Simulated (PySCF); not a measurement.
**CCSDTQ/STO-6G run of SiH2S (SMILES [SiH]S)**

Aim: the energy change on altering one bond length of SiH2S at CCSDTQ/STO-6G, from 2 runs. The job is set up through a Python script.

The results are computed with PySCF 2.14.0.

10 further runs of the same task are left out: 1 that didn't finish, 9 set aside as unsound or not needed.

**1. The structure to begin with**

The species is SiH2S (4 atoms), meant as a singlet with charge 0. SMILES: `[SiH]S`. The shape is that of a PBE0-D4/def2-TZVP optimisation.

Bond lengths: Si1–S2 2.115 Å, Si1–H3 1.525 Å, S2–H4 1.346 Å. Angles: Si1–S2–H4 97.5°, S2–Si1–H3 89.3°.

**2. The energy at CCSDTQ/STO-6G**

The input, job.py:

```python
# [SiH]S
from pyscf import gto, scf, cc

mol = gto.M(
    atom='''
Si  -0.262800  -1.074400   0.161100
S    0.190500   0.958800  -0.206600
H    1.017500  -1.190800   0.981400
H   -0.889700   1.246000  -0.956200
''',
    basis='sto-6g',
    verbose=4,
    max_memory=1860,
)

mf = scf.RHF(mol)
mf.conv_tol = 1e-10
mf.kernel()
if not mf.converged:
    mf = mf.newton().run(mf.mo_coeff, mf.mo_occ)

mycc = cc.CCSDTQ(mf, frozen=10)
mycc.kernel()
e_tot = mycc.e_tot
print(f'total energy: {e_tot:.8f} hartree')
```

Run with:

```bash
$ OMP_NUM_THREADS=1 python job.py
```

Output:

```text
PySCF version 2.14.0

[INPUT] num. atoms = 4
[INPUT] num. electrons = 32
[INPUT] charge = 0
[INPUT] spin (= nelec alpha-beta = 2S) = 0
[INPUT] symmetry False subgroup None
[INPUT] Mole.unit = angstrom
[INPUT] Symbol           X                Y                Z      unit          X                Y                Z       unit  Magmom
[INPUT]  1 Si    -0.262800000000  -1.074400000000   0.161100000000 AA   -0.496620025536  -2.030321748233   0.304434878667 Bohr   0.0
[INPUT]  2 S      0.190500000000   0.958800000000  -0.206600000000 AA    0.359992826730   1.811869408233  -0.390417417335 Bohr   0.0
[INPUT]  3 H      1.017500000000  -1.190800000000   0.981400000000 AA    1.922796331745  -2.250285869132   1.854577218648 Bohr   0.0
[INPUT]  4 H     -0.889700000000   1.246000000000  -0.956200000000 AA   -1.681289333026   2.354598751208  -1.806956120309 Bohr   0.0

nuclear repulsion = 73.3930779719357
number of shells = 12
number of NR pGTOs = 120
number of NR cGTOs = 20
basis = sto-6g
ecp = {}

******** <class 'pyscf.scf.hf.RHF'> ********
method = RHF
initial guess = minao
damping factor = 0
level_shift factor = 0
DIIS = <class 'pyscf.scf.diis.CDIIS'>
diis_start_cycle = 1
diis_space = 8
diis_damp = 0
SCF conv_tol = 1e-10
SCF conv_tol_grad = None
SCF max_cycles = 50
direct_scf = True
direct_scf_tol = 1e-13
Set gradient conv threshold to 1e-05
Initial guess from minao.
init E= -684.710439039041
  HOMO = -0.180922865394712  LUMO = 0.0635283139808878  gap/eV = 6.65186
cycle= 1 E= -685.141901189243  delta_E= -0.431  |g|= 0.246  |ddm|= 2.39
  HOMO = -0.214532376445346  LUMO = 0.201557536094256  gap/eV = 11.32238
cycle= 2 E= -685.169800006368  delta_E= -0.0279  |g|= 0.0667  |ddm|= 0.615
  HOMO = -0.220718264783773  LUMO = 0.223128193351733  gap/eV = 12.07768
cycle= 3 E= -685.172292162245  delta_E= -0.00249  |g|= 0.0145  |ddm|= 0.149
  HOMO = -0.225833374966226  LUMO = 0.218178167724372  gap/eV = 12.08217
cycle= 4 E= -685.172496769734  delta_E= -0.000205  |g|= 0.00484  |ddm|= 0.0476
  HOMO = -0.225688970502803  LUMO = 0.218812509067832  gap/eV = 12.09550
cycle= 5 E= -685.172534651791  delta_E= -3.79e-05  |g|= 0.00107  |ddm|= 0.0263
  HOMO = -0.22560803849364  LUMO = 0.219003099305924  gap/eV = 12.09849
cycle= 6 E= -685.172536523836  delta_E= -1.87e-06  |g|= 0.000193  |ddm|= 0.00596
  HOMO = -0.225603824068784  LUMO = 0.218990940937604  gap/eV = 12.09804
cycle= 7 E= -685.172536574344  delta_E= -5.05e-08  |g|= 2.01e-05  |ddm|= 0.00102
  HOMO = -0.225600870048303  LUMO = 0.21899309311223  gap/eV = 12.09802
cycle= 8 E= -685.17253657473  delta_E= -3.86e-10  |g|= 2.67e-06  |ddm|= 7.85e-05
  HOMO = -0.225600944120674  LUMO = 0.2189928561343  gap/eV = 12.09801
cycle= 9 E= -685.172536574736  delta_E= -5.8e-12  |g|= 3.6e-07  |ddm|= 1.05e-05
  HOMO = -0.225600955345721  LUMO = 0.218992872381289  gap/eV = 12.09801
Extra cycle  E= -685.172536574736  delta_E= -7.96e-13  |g|= 1.33e-07  |ddm|= 9.85e-07
converged SCF energy = -685.172536574736

******** <class 'pyscf.cc.rccsdtq.RCCSDTQ'> ********
RCCSDTQ nocc = 6, nmo = 10
Allocating only the i<=j<=k<=l part of the T4 amplitude in memory
frozen orbitals 10
max_cycle = 50
conv_tol = 1e-07
conv_tol_normt = 1e-06
diis with the T4 amplitude
diis_space = 6
diis_start_cycle = 0
diis_start_energy_diff = 1e+09
einsum_backend: numpy
_make_eris_incore_RCCSDTQ
blksize  4

WARN: A large `blksize` is being used, which may cause large memory consumption
      for storing contraction intermediates. If memory is sufficient, consider using
      `pyscf.cc.rccsdtq_highm.RCCSDTQ` instead.

Approximate memory usage estimate
    T4 memory                 252 KB
    R4 memory                 252 KB
    Symmetrized T4 memory     224 KB
    ERIs memory              78.1 KB
    T1-ERIs memory           78.1 KB
    Intermediates memory      144 KB
Init t2, MP2 energy = -685.231086480283  E_corr(MP2) -0.058549905547
Init E_corr(RCCSDTQ) = -0.0585499055470125
cycle =  1  E_corr(RCCSDTQ) = -0.072198891320  dE = -1.364898577252e-02  norm(d tamps) = 7.64842537e-02
cycle =  2  E_corr(RCCSDTQ) = -0.080547352197  dE = -8.348460877452e-03  norm(d tamps) = 3.67411319e-02
cycle =  3  E_corr(RCCSDTQ) = -0.081887447159  dE = -1.340094962158e-03  norm(d tamps) = 2.28669261e-02
cycle =  4  E_corr(RCCSDTQ) = -0.085592936738  dE = -3.705489578535e-03  norm(d tamps) = 1.22178237e-02
cycle =  5  E_corr(RCCSDTQ) = -0.085521356636  dE =  7.158010141459e-05  norm(d tamps) = 3.67759157e-03
cycle =  6  E_corr(RCCSDTQ) = -0.085520278529  dE =  1.078107672997e-06  norm(d tamps) = 2.13638114e-03
cycle =  7  E_corr(RCCSDTQ) = -0.085540008538  dE = -1.973000951637e-05  norm(d tamps) = 5.37993975e-04
cycle =  8  E_corr(RCCSDTQ) = -0.085528382816  dE =  1.162572221644e-05  norm(d tamps) = 2.46214138e-04
cycle =  9  E_corr(RCCSDTQ) = -0.085530582902  dE = -2.200086507004e-06  norm(d tamps) = 1.28343608e-04
cycle = 10  E_corr(RCCSDTQ) = -0.085531330040  dE = -7.471371618328e-07  norm(d tamps) = 3.57885116e-05
cycle = 11  E_corr(RCCSDTQ) = -0.085530986654  dE =  3.433852820284e-07  norm(d tamps) = 2.01190449e-05
cycle = 12  E_corr(RCCSDTQ) = -0.085531762423  dE = -7.757684536563e-07  norm(d tamps) = 1.00246272e-05
cycle = 13  E_corr(RCCSDTQ) = -0.085531805771  dE = -4.334869503630e-08  norm(d tamps) = 4.93454778e-06
cycle = 14  E_corr(RCCSDTQ) = -0.085531996541  dE = -1.907693728681e-07  norm(d tamps) = 2.86729398e-06
cycle = 15  E_corr(RCCSDTQ) = -0.085532062308  dE = -6.576687026916e-08  norm(d tamps) = 1.28278700e-06
cycle = 16  E_corr(RCCSDTQ) = -0.085532060140  dE =  2.167189774860e-09  norm(d tamps) = 7.16589347e-07
RCCSDTQ converged
E(RCCSDTQ) = -685.2580686348768   E_corr = -0.08553206014048237
E_corr(same-spin) = -0.00684189546505936
E_corr(oppo-spin) = -0.078690164675423
total energy: -685.25806863 hartree
```

It took 8.1 s on 1 thread of Intel Xeon Platinum 8259CL at 2.50GHz (Skylake/Cascade Lake), shared host; peak memory 0.11 GiB.

**3. The distorted shape, same level**

The input, run.py:

```python
from pyscf import gto, cc

mol = gto.M(
    atom='''
Si      -1.799170      -0.934719      -0.823266
S       -1.345870       1.098481      -1.190966
H        1.017500      -1.190800       0.981400
H       -2.426070       1.385681      -1.940566
''',
    basis='sto-6g',
    verbose=3,
    max_memory=1860,
)

mf = mol.RHF()
mf.conv_tol = 1e-10
mf.kernel()
if not mf.converged:
    mf = mf.newton().run(mf.mo_coeff, mf.mo_occ)

mycc = cc.CCSDTQ(mf, frozen=10)
mycc.kernel()
etot = mycc.e_tot
print('E(%s) = %.9f' % ('CCSDTQ', etot))
```

Run with:

```bash
$ OMP_NUM_THREADS=1 python run.py
```

Output:

```text
converged SCF energy = -684.870154208387
_make_eris_incore_RCCSDTQ

WARN: A large `blksize` is being used, which may cause large memory consumption
      for storing contraction intermediates. If memory is sufficient, consider using
      `pyscf.cc.rccsdtq_highm.RCCSDTQ` instead.

RCCSDTQ converged
E(RCCSDTQ) = -685.1035345102862   E_corr = -0.2333803018989855
E_corr(same-spin) = -0.00649260998630714
E_corr(oppo-spin) = -0.226887691912678
E(CCSDTQ) = -685.103534510
```

Run time: 11 s. Hardware: 1 thread of Intel Xeon Platinum 8259CL at 2.50GHz (Skylake/Cascade Lake), shared host; peak memory 0.12 GiB.

**4. What came out**

At CCSDTQ/STO-6G, 10 core orbitals frozen:

| quantity | value |
| --- | --- |
| first shape: total energy | -685.25807 Eh |
| first shape: dipole moment (Hartree–Fock density) | 1.25 D |
| first shape: HOMO energy (Hartree–Fock orbitals) | -6.14 eV |
| first shape: LUMO energy (Hartree–Fock orbitals) | 5.96 eV |
| first shape: HOMO–LUMO gap (Hartree–Fock orbitals) | 12.10 eV |
| first shape: correlation energy (10 core orbitals frozen) | -85.5 mEh |
| first shape: T1 diagnostic | 0.022 |
| distorted shape: total energy | -685.10353 Eh |
| distorted shape: dipole moment (Hartree–Fock density) | 5.64 D |
| distorted shape: HOMO energy (Hartree–Fock orbitals) | -2.24 eV |
| distorted shape: LUMO energy (Hartree–Fock orbitals) | 3.38 eV |
| distorted shape: HOMO–LUMO gap (Hartree–Fock orbitals) | 5.62 eV |
| distorted shape: correlation energy (10 core orbitals frozen) | -233.4 mEh |
| distorted shape: T1 diagnostic | 0.081 |
| energy change with the Si1–H3 bond stretched from 1.525 to 3.355 Å | 4.205 eV |

**Reading.** With the Si1–H3 bond stretched from 1.525 to 3.355 Å the energy rises by 4.21 eV (406 kJ/mol). The first shape isn't relaxed at this level, so the change isn't measured from a minimum. The minimal basis adds a large error of its own. Mulliken charges (first shape) of the mean-field density run from -0.23 on H3 to +0.40 on Si1; they depend strongly on the basis.
